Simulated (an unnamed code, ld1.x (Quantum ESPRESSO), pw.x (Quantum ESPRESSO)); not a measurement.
## What a changed setting does to a pw.x run (bcc At)

Potential: PAW, ld1.x (Quantum ESPRESSO) 7.5, LDA (PW92); core [Kr] 4d10 4f14, reference 5s2 5p6 5d10 6s2 6p4; waves: 5s (bound): rcut 1.05, rcutus 1.30 bohr; 6s (bound): rcut 1.05, rcutus 1.30 bohr; 5p (bound): rcut 1.25, rcutus 1.65 bohr; 6p (bound): rcut 1.25, rcutus 1.65 bohr; 5d (bound): rcut 1.55, rcutus 2.15 bohr; 5d channel at 0.8 Ry: rcut 1.55, rcutus 2.15 bohr; local part: all-electron potential smoothed inside 2.00 bohr (lloc = -1); core correction: Bessel-smoothed model core, default radius (core density twice the valence density); augmentation: BESSEL, radius 1.15 bohr.

The reference run (k-mesh 11³, cutoffs 120/900 Ry, Fermi–Dirac 0.01 Ry, mixing_beta 0.4, conv_thr 1e-9, no spin) gives 0.19 GPa at 36.165 Å³/atom, where all-electron LAPW gives -0.14 GPa. This run, with its own iteration cap, changes diagonalization to rmm-davidson.

```
&control
  calculation='scf', prefix='x', pseudo_dir='./', outdir='./tmp', tstress=.true., disk_io='none'
/
&system
  ibrav=0, nat=1, ntyp=1, ecutwfc=120, ecutrho=900, nbnd=21,
  occupations='smearing', smearing='fd', degauss=0.01
/
&electrons
  conv_thr=1e-09, mixing_beta=0.4, electron_maxstep=60, diagonalization='rmm-davidson'
/
ATOMIC_SPECIES
At 1.0 At.UPF
CELL_PARAMETERS angstrom
  -2.08325689 2.08325689 2.08325689
  2.08325689 -2.08325689 2.08325689
  2.08325689 2.08325689 -2.08325689
ATOMIC_POSITIONS crystal
At 0.0000 0.0000 0.0000
K_POINTS automatic
11 11 11 0 0 0
```

```bash
pw.x < At.scf.in > At.scf.out
```

**Question.** How does the run end?

**Answer.** It converges in 12 iterations; the free energy moves by +0.0 meV/atom and the pressure by -0.03 GPa. The result is that of the reference run.

```
Message from routine setup:
     using ibrav=0 with symmetry is DISCOURAGED, use correct ibrav instead
     lattice parameter (alat)  =       6.8187  a.u.
     unit-cell volume          =     244.0535 (a.u.)^3
     number of electrons       =        25.00
     number of Kohn-Sham states=           21
     kinetic-energy cutoff     =     120.0000  Ry
     charge density cutoff     =     900.0000  Ry
     scf convergence threshold =      1.0E-09
     Exchange-correlation= SLA  PW   NOGX NOGC
     number of k points=    56  Fermi-Dirac smearing, width (Ry)=  0.0100
     iteration #  1     ecut=   120.00 Ry     beta= 0.40
     total energy              =   -1272.17507047 Ry
     estimated scf accuracy    <       3.94977523 Ry
     iteration #  2     ecut=   120.00 Ry     beta= 0.40
     total energy              =   -1272.68391509 Ry
     estimated scf accuracy    <       0.03518325 Ry
     iteration #  3     ecut=   120.00 Ry     beta= 0.40
     total energy              =   -1272.75929481 Ry
     estimated scf accuracy    <       0.02754334 Ry
     iteration #  4     ecut=   120.00 Ry     beta= 0.40
     total energy              =   -1272.76187819 Ry
     estimated scf accuracy    <       0.00314239 Ry
     iteration #  5     ecut=   120.00 Ry     beta= 0.40
     total energy              =   -1272.76868376 Ry
     estimated scf accuracy    <       0.00096061 Ry
     iteration #  6     ecut=   120.00 Ry     beta= 0.40
     total energy              =   -1272.76950321 Ry
     estimated scf accuracy    <       0.00002232 Ry
     iteration #  7     ecut=   120.00 Ry     beta= 0.40
     total energy              =   -1272.76955901 Ry
     estimated scf accuracy    <       0.00000551 Ry
     iteration #  8     ecut=   120.00 Ry     beta= 0.40
     total energy              =   -1272.76956808 Ry
     estimated scf accuracy    <       0.00000090 Ry
     iteration #  9     ecut=   120.00 Ry     beta= 0.40
     total energy              =   -1272.76956854 Ry
     estimated scf accuracy    <       0.00000042 Ry
     iteration # 10     ecut=   120.00 Ry     beta= 0.40
     total energy              =   -1272.76956869 Ry
     estimated scf accuracy    <       0.00000005 Ry
     iteration # 11     ecut=   120.00 Ry     beta= 0.40
     total energy              =   -1272.76956869 Ry
     estimated scf accuracy    <          3.0E-09 Ry
     iteration # 12     ecut=   120.00 Ry     beta= 0.40
     the Fermi energy is     9.9769 ev
!    total energy              =   -1272.76956869 Ry
     estimated scf accuracy    <          8.2E-10 Ry
     smearing contrib. (-TS)   =      -0.00676726 Ry
     The total energy is F=E-TS. E is the sum of the following terms:
     one-electron contribution =    -350.31803592 Ry
     hartree contribution      =     227.36537051 Ry
     xc contribution           =    -269.30864284 Ry
     ewald contribution        =    -288.88051083 Ry
     one-center paw contrib.   =    -591.62098235 Ry
     convergence has been achieved in  12 iterations
          total   stress  (Ry/bohr**3)                   (kbar)     P=        1.61
     Message from routine punch:
     Nothing written, as per user request (disk_io='none')
```

The run took about 2.2 min on one core of a shared host (Neoverse-V1, 32 threads, 247 GiB, load 18).
